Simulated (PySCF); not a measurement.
Gas-phase reaction: 3 (CH3)3SiF + 2 H3SiCCH → CH3SiF3 + 4 C3H4 (propyne) + 4 SiH4

Computed with PySCF and rigid-rotor harmonic-oscillator thermochemistry at 1 bar. † marks an energy on the PBE0/def2-TZVP geometry and frequencies; other levels use their own. MP2 freezes the core. 6-31G* has spherical d functions here. All species are closed-shell singlets. B3LYP is the form with VWN-RPA correlation. MP2 isn't extrapolated to the basis-set limit; its ΔH°(298 K) is 768.4 kJ in def2-SVP and 836.2 kJ in def2-TZVPP. The harmonic model lacks anharmonicity and excited electronic states, which grow with temperature; levels with a mode under 35 cm⁻¹ are left out. Internal rotation in (CH3)3SiF, CH3SiF3 is treated as a harmonic vibration of one conformer, which makes the entropy rough.

| level | ΔE electronic, kJ | ΔH°(298 K), kJ | ΔS°(298 K), J/K | ΔG°(2500 K), kJ |
|---|---|---|---|---|
| B3LYP/6-31G* | 852 | 769 | 533 | -439 |
| BLYP/def2-TZVP† | 754 | 676 | 526 | -502 |
| HF/def2-TZVP† | 764 | 686 | 526 | -492 |
| M06-2X/def2-TZVP† | 901 | 823 | 526 | -355 |
| MP2/def2-TZVPP† | 914 | 836 | 526 | -342 |
| PBE/def2-TZVP† | 881 | 803 | 526 | -375 |
| PBE0/def2-SVP† | 925 | 847 | 526 | -331 |
| ωB97M-V/def2-TZVP† | 921 | 843 | 526 | -335 |
| ωB97X-V/def2-TZVP† | 927 | 849 | 526 | -329 |
ΔH° is lowest at BLYP/def2-TZVP† and highest at ωB97X-V/def2-TZVP†. No reference value is set beside these.
